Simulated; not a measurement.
## What a trial cell of Sr₂Pt relaxes into

The calculation used DFT PBE, scalar-relativistic, plane waves, PAW. Cutoff 420 eV, Γ-centred k mesh, Gaussian smearing, no spin polarisation in the final step.

The start puts Sr₂Pt on the AlB2 structure type (P6/mmm, No. 191), with Pt in place of Al, Sr in place of B, at a guessed volume.

```
CELL_PARAMETERS angstrom
4.31968 0.00000 0.00000
-2.15984 3.74096 0.00000
0.00000 0.00000 4.66411
ATOMIC_POSITIONS crystal
Sr 0.33333 0.66667 0.50000
Sr 0.66667 0.33333 0.50000
Pt 0.00000 0.00000 0.00000
```

Cell and atoms relax at zero pressure; the relaxation can't lower the symmetry of the start. After a coarse first stage the cell is made exact in the group found at 0.06 Å.

Formation energies are uncorrected and refer to the elements' standard structures at the same level.

(1) Describe the relaxed structure.

(2) What are its volume, energy, density and gap?

## Answers

(1) It keeps P6/mmm (No. 191), but not the shape of the type it started on. Conventional cell: a = 5.275 Å, c = 3.430 Å. Around Sr lie 3 Sr at 3.05 Å, 2 Sr at 3.43 Å and 6 Pt at 3.50 Å; Pt is coordinated by 2 Pt at 3.43 Å and 12 Sr at 3.50 Å.

Space group P6/mmm (No. 191). a = 5.275 Å, b = 5.275 Å, c = 3.430 Å, α = 90.00°, β = 90.00°, γ = 120.00°
| atom | site | symmetry | x | y | z |
| --- | --- | --- | --- | --- | --- |
| Sr | 2d | -6m2 | 0.3333 | 0.6667 | 0.5000 |
| Pt | 1a | 6/mmm | 0.0000 | 0.0000 | 0.0000 |

(2) The volume per atom is 27.55 Å³. The density is 7.44 g/cm³ and the energy over the elements is 0.03 eV/atom. The gap on the 12×12×14 mesh is 0 eV (a metal).

The final run used a 12×12×14 mesh on its 3-atom cell and 0.10 eV smearing. For metals, differences of a few meV/atom aren't resolved. Spin–orbit coupling is left out. Symmetry constrained the relaxation, so the result can be a saddle point. The steps took roughly 80 core-seconds in all.

Cost: 4 runs of about 1.4 core-minutes in all, on Intel Xeon Platinum 8375C (Ice Lake) (shared hosts).